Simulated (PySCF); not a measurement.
Gas-phase reaction: 3 CH₂CF₂ + 2 CH₃CF₃ ⇌ 6 F₂ + 2 C₅H₆ (cyclopentadiene)

Computed with PySCF (xtb for GFN2) and rigid-rotor harmonic-oscillator thermochemistry at 1 bar. † marks an energy on the PBE0/def2-TZVP geometry and frequencies; other levels use their own. MP2 freezes the core. All species are closed-shell singlets. MP2 isn't extrapolated to the basis-set limit. Warning, point group unlike the PBE0 one: C₅H₆ (cyclopentadiene) (GFN2-xTB).

```json
[
 {"level": "GFN2-xTB", "ΔH°(298 K), kJ": "(withheld)"},
 {"level": "HF/def2-TZVP†", "ΔH°(298 K), kJ": "(withheld)"},
 {"level": "M06-2X/def2-TZVP†", "ΔH°(298 K), kJ": "(withheld)"},
 {"level": "MP2/def2-TZVPP†", "ΔH°(298 K), kJ": "2933"},
 {"level": "PBE0/def2-QZVP†", "ΔH°(298 K), kJ": "2895"},
 {"level": "PBE0/def2-TZVP", "ΔH°(298 K), kJ": "2888"},
 {"level": "r2SCAN/def2-TZVP†", "ΔH°(298 K), kJ": "2890"},
 {"level": "LDA/def2-TZVP†", "ΔH°(298 K), kJ": "(withheld)"},
 {"level": "ωB97M-V/def2-TZVP†", "ΔH°(298 K), kJ": "2895"},
 {"level": "ωB97X-V/def2-TZVP†", "ΔH°(298 K), kJ": "2893"}
]
```

Some entries are withheld; supply them.


- GFN2-xTB, ΔH°(298 K), kJ: 2324
- HF/def2-TZVP†, ΔH°(298 K), kJ: 3202
- M06-2X/def2-TZVP†, ΔH°(298 K), kJ: 3010
- LDA/def2-TZVP†, ΔH°(298 K), kJ: 2986
